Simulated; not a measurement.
Run this with the program's Python interface and show what comes out.

Script `energy_c5h9s.py`:
```python
import sys

import dft as az

params = {
    "basis_set": "def2-SVP",
    "functional": "lc_wpbe",
    "charge": 1,
}

GEOMETRY = """
C     2.10990   -1.40480   -0.79760
C     1.44170   -0.33580   -0.35240
C     0.54870   -0.39400    0.77490
C    -0.16500    0.82250    1.25930
S    -1.96270    0.57310    1.18700
C    -2.19360    0.60270   -0.60830
H     2.01570   -2.38100   -0.33200
H     2.77550   -1.32380   -1.65150
H     1.57020    0.62020   -0.85520
H     0.41810   -1.32830    1.31240
H     0.10210    1.72290    0.69700
H     0.10790    1.00010    2.30450
H    -1.71590   -0.26140   -1.07660
H    -1.78900    1.52550   -1.03190
H    -3.26370    0.56220   -0.82950
"""

geometry = az.Crystal.molecule()
for line in GEOMETRY.strip().splitlines():
    symbol, *xyz = line.split()
    geometry = geometry.atom(symbol, [float(v) for v in xyz])

setup = (
    geometry.calculation()
    .basis(gaussian=params["basis_set"])
    .functional(params["functional"])
    .charge(params["charge"])
)
print(setup.to_yaml())
try:
    summary = setup.run(threads=1, pin="off").report
except az.DftError as error:
    sys.exit(f"{type(error).__name__}: {error}")

print(f"E = {summary['free_energy_ev']:.6f} eV = {summary['free_energy_ev'] / 27.211386246:.7f} Ha")
print("converged:", summary["converged"], " doubts:", summary["published_state_doubts"] or "none")
```

Output of `python energy_c5h9s.py`:
```text
crystal:
  periodic: [false, false, false]
  atoms:
    - { symbol: C, position_ang: [2.1099, -1.4048, -0.7976] }
    - { symbol: C, position_ang: [1.4417, -0.3358, -0.3524] }
    - { symbol: C, position_ang: [0.5487, -0.394, 0.7749] }
    - { symbol: C, position_ang: [-0.165, 0.8225, 1.2593] }
    - { symbol: S, position_ang: [-1.9627, 0.5731, 1.187] }
    - { symbol: C, position_ang: [-2.1936, 0.6027, -0.6083] }
    - { symbol: H, position_ang: [2.0157, -2.381, -0.332] }
    - { symbol: H, position_ang: [2.7755, -1.3238, -1.6515] }
    - { symbol: H, position_ang: [1.5702, 0.6202, -0.8552] }
    - { symbol: H, position_ang: [0.4181, -1.3283, 1.3124] }
    - { symbol: H, position_ang: [0.1021, 1.7229, 0.697] }
    - { symbol: H, position_ang: [0.1079, 1.0001, 2.3045] }
    - { symbol: H, position_ang: [-1.7159, -0.2614, -1.0766] }
    - { symbol: H, position_ang: [-1.789, 1.5255, -1.0319] }
    - { symbol: H, position_ang: [-3.2637, 0.5622, -0.8295] }
basis:
  gaussian:
    orbitals: def2-SVP
hamiltonian:
  xc: lc_wpbe
total_charge: 1.0

E = -16143.864436 eV = -593.2760753 Ha
converged: True  doubts: none
```

Notes:
- Total energies depend on the basis set; only differences at equal settings carry meaning.
- The geometry is a force-field or estimated start, not a minimum of this method, and the basis set is short of its limit.
- Hardware and time: 6.2 s on 1 thread of Arm Neoverse V1, with other jobs on the host, peak memory 0.29 GiB.
